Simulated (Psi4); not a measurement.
# C2F3N (trifluoromethylisocyanide): CAM-B3LYP/def2-SVP

What is the vertical ionisation energy of C2F3N (trifluoromethylisocyanide) at CAM-B3LYP/def2-SVP? 

The results are computed with Psi4 1.11.

## Step 1: The molecule

The species is C2F3N (6 atoms), meant as a singlet with charge 0. As SMILES, `[C-]#[N+]C(F)(F)F`. The shape is that of a PBE0-D4/def2-TZVP optimisation.

Bond lengths: C1–N2 1.169 Å, N2–C3 1.402 Å, C3–F4 1.323 Å, C3–F5 1.323 Å, C3–F6 1.323 Å. Angles: C1–N2–C3 180.0°, N2–C3–F4 110.1°, N2–C3–F5 110.1°, N2–C3–F6 110.1°, F4–C3–F5 108.8°, F4–C3–F6 108.8°, F5–C3–F6 108.8°.

## Step 2: The energy at CAM-B3LYP/def2-SVP

Input file c2f3n.inp:

```
memory 2200 MB

molecule mol {
  C      0.847870    -1.738560     0.906050
  N      0.383970    -0.786810     0.410270
  C     -0.172600     0.353950    -0.184440
  F     -1.291150     0.037040    -0.816420
  F      0.677790     0.873500    -1.054990
  F     -0.445880     1.260880     0.739530
  symmetry c1
  no_reorient
  no_com
}

set basis def2-SVP
set puream true
set e_convergence 1e-09
set d_convergence 1e-08
set scf_type pk
set dft_radial_points 99
set dft_spherical_points 590

e_tot, wfn = energy("cam-b3lyp", return_wfn=True)
oeprop(wfn, "DIPOLE", "LOWDIN_CHARGES", "QUADRUPOLE")
```

Command:

```console
psi4 -n 1 c2f3n.inp c2f3n.out
```

c2f3n.out:

```text
[...]
  Running in c1 symmetry.
[...]
  Nuclear repulsion =  237.787180612646182
[...]
  Multiplicity = 1
[...]
  Nalpha       = 23
  Nbeta        = 23
[...]
    Number of basis functions: 84
[...]
   @RKS iter   1:  -429.84883485152722   -3.47915e-01   7.21833e-03 DIIS/ADIIS
[...]
   @RKS iter  10:  -429.98409175185526   -1.79057e-11   6.43141e-09 DIIS
[...]
    Orbital Energies [Eh]
    ---------------------
    Doubly Occupied:
       1A    -24.835251     2A    -24.835180     3A    -24.835173
       4A    -14.482015     5A    -10.599484     6A    -10.356180
       7A     -1.438411     8A     -1.336121     9A     -1.336117
      10A     -1.081735    11A     -0.880714    12A     -0.764690
      13A     -0.719841    14A     -0.719840    15A     -0.584961
      16A     -0.584952    17A     -0.561830    18A     -0.550840
      19A     -0.550838    20A     -0.519889    21A     -0.477984
      22A     -0.477978    23A     -0.414813
[...]
  @RKS Final Energy:  -429.98409175185526
   => Energetics <=
    Nuclear Repulsion Energy =            237.7871806126461820
    One-Electron Energy =               -1064.7031308439568420
    Two-Electron Energy =                 433.2297562341544790
    DFT Exchange-Correlation Energy =     -36.2978977546990080
    Empirical Dispersion Energy =           0.0000000000000000
    VV10 Nonlocal Energy =                  0.0000000000000000
    Total Energy =                       -429.9840917518552601
[...]
 Multipole Moments:
 ------------------------------------------------------------------------------------
     Multipole            Electronic (a.u.)      Nuclear  (a.u.)        Total (a.u.)
 ------------------------------------------------------------------------------------
 L = 1.  Multiply by 2.5417464519 to convert [e a0] to [Debye]
 Dipole X            :          5.1120883           -5.2794224           -0.1673341
 Dipole Y            :        -10.4799973           10.8233119            0.3433146
 Dipole Z            :          5.4627246           -5.6415317           -0.1788071
 Magnitude           :                                                    0.4217080
 L = 2.  Multiply by 1.3450342976 to convert [e a0^2] to [Debye ang]
 Quadrupole XX       :       -118.2286365           94.4602561          -23.7683804
 Quadrupole XY       :         42.3677093          -41.0227862            1.3449231
[...]
```

It took 13 s on 1 thread of Intel Xeon Platinum 8375C at 2.90GHz (Ice Lake), shared host; peak memory 1 GiB.

## Step 3: The doublet cation at the same level

Input file c2f3n.json:

```json
{
  "schema_name": "qcschema_input",
  "schema_version": 1,
  "molecule": {
    "schema_name": "qcschema_molecule",
    "schema_version": 2,
    "symbols": ["C", "N", "C", "F", "F", "F"],
    "geometry": [1.60224209, -3.28540225, 1.71218636, 0.72559814, -1.48685541, 0.77529794, -0.32616673, 0.66886856, -0.34854109, -2.43991989, 0.06999546, -1.5428102, 1.28083747, 1.65067577, -1.99364216, -0.84259108, 2.38271788, 1.39750916],
    "molecular_charge": 1,
    "molecular_multiplicity": 2,
    "fix_symmetry": "c1"
  },
  "driver": "energy",
  "model": {
    "method": "cam-b3lyp",
    "basis": "def2-SVP"
  },
  "keywords": {
    "reference": "uks",
    "puream": true,
    "e_convergence": 1e-09,
    "d_convergence": 1e-08,
    "scf_type": "pk",
    "dft_radial_points": 99,
    "dft_spherical_points": 590,
    "maxiter": 100,
    "scf_properties": ["DIPOLE", "LOWDIN_CHARGES", "WIBERG_LOWDIN_INDICES"]
  }
}
```

Command:

```console
psi4 --qcschema c2f3n.json -n 1 --memory 2200MB
```

stdout:

```text
[...]
  Running in c1 symmetry.
[...]
  Nuclear repulsion =  237.787180708941150
[...]
  Multiplicity = 2
[...]
  Nalpha       = 23
  Nbeta        = 22
[...]
    Number of basis functions: 84
[...]
   @UKS iter   1:  -429.35851167017307    1.42408e-01   7.53260e-03 DIIS/ADIIS
[...]
   @UKS iter  15:  -429.51661810041526   -1.30740e-12   6.89124e-09 DIIS
[...]
   @S^2 Observed:                7.834976175E-01
[...]
    Orbital Energies [Eh]
    ---------------------
    Alpha Occupied:
       1A    -25.036233     2A    -25.036161     3A    -25.036160
       4A    -14.837372     5A    -10.822309     6A    -10.794201
       7A     -1.641432     8A     -1.535088     9A     -1.535084
      10A     -1.404934    11A     -1.167470    12A     -0.967569
      13A     -0.922896    14A     -0.922895    15A     -0.880431
      16A     -0.820436    17A     -0.820430    18A     -0.771270
      19A     -0.771269    20A     -0.765152    21A     -0.732458
      22A     -0.732456    23A     -0.712139
    Alpha Virtual:
      24A     -0.322570    25A     -0.322567    26A     -0.042138
[...]
  @UKS Final Energy:  -429.51661810041526
   => Energetics <=
    Nuclear Repulsion Energy =            237.7871807089411504
    One-Electron Energy =               -1053.4130173219759854
    Two-Electron Energy =                 422.1599047362258261
    DFT Exchange-Correlation Energy =     -36.0506862236062275
    Empirical Dispersion Energy =           0.0000000000000000
    VV10 Nonlocal Energy =                  0.0000000000000000
    Total Energy =                       -429.5166181004152577
[...]
 Multipole Moments:
 ------------------------------------------------------------------------------------
     Multipole            Electronic (a.u.)      Nuclear  (a.u.)        Total (a.u.)
 ------------------------------------------------------------------------------------
 L = 1.  Multiply by 2.5417464519 to convert [e a0] to [Debye]
 Dipole X            :          0.4474231            0.7999949            1.2474180
 Dipole Y            :         -0.9175732           -1.6399547           -2.5575279
 Dipole Z            :          0.4781567            0.8548547            1.3330114
 Magnitude           :                                                    3.1422794
[...]
```

The result, in JSON:

```text
{
 "driver": "energy",
 "model": {
  "method": "cam-b3lyp",
  "basis": "def2-SVP"
 },
 "success": true,
 "return_result": -429.51661810041526,
 "properties": {
  "calcinfo_nbasis": 84,
  "calcinfo_nmo": 84,
  "calcinfo_nalpha": 23,
  "calcinfo_nbeta": 22,
  "calcinfo_natom": 6,
  "nuclear_repulsion_energy": 237.78718070894115,
  "return_energy": -429.51661810041526,
  "scf_one_electron_energy": -1053.413017321976,
  "scf_two_electron_energy": 422.1599047362258,
  "scf_xc_energy": -36.05068622360623,
  "scf_dipole_moment": [1.247417986973356, -2.5575278957102876, 1.3330113789227016],
  "scf_total_energy": -429.51661810041526,
  "scf_iterations": 15
 }
}
```

It took 27 s on 1 thread of Intel Xeon Platinum 8375C at 2.90GHz (Ice Lake), shared host; peak memory 1 GiB.

## Step 4: Outcome

At CAM-B3LYP/def2-SVP:

| quantity | value |
| --- | --- |
| singlet C2F3N: total energy | -429.98409 Eh |
| singlet C2F3N: dipole moment | 1.07 D |
| singlet C2F3N: HOMO energy | -11.29 eV |
| singlet C2F3N: LUMO energy | 0.64 eV |
| singlet C2F3N: HOMO–LUMO gap | 11.92 eV |
| doublet cation: total energy | -429.51662 Eh |
| doublet cation: HOMO energy (highest over α and β) | -19.38 eV |
| doublet cation: LUMO energy (lowest over α and β) | -13.98 eV |
| doublet cation: ⟨S²⟩ | 0.783 |
| vertical ionisation energy (to the doublet cation) | 12.721 eV |

**Reading.** Removing an electron at fixed nuclei costs 12.72 eV (1227 kJ/mol). −ε(HOMO) before ionisation, 11.29 eV, is 1.43 eV below this ionisation energy.
